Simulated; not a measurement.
**Smallest direct gap on the k points sampled of K₃Sb (Fm-3m, No. 225; structure not from a measured cell) at several levels of theory**

No measured value is used here.

```tsv
level (code)	value (eV)
LDA	0.69
PBE+SOC	0.75
r²SCAN+SOC	1.30
HSE06+SOC	1.30
G0W0@PBEsol	1.38 ± 0.05
```

Computed values are for a static lattice. Levels without +SOC have no spin–orbit coupling; where heavier elements are present it shifts gaps, mostly down, and can invert bands.  A ± on a computed value is a rough bar: the spread of its extrapolation, a floor set from checks against published values, or a statistical error. Values are at the PBEsol cell; G0W0@PBEsol at a fixed cell, not relaxed at this level and not confirmed as the measured one. Cutoffs and k meshes differ between the levels. The program's density-functional and Hartree–Fock values are scalar-relativistic unless marked +SOC, with PAW data made under PBE.

The program is a first-principles code.
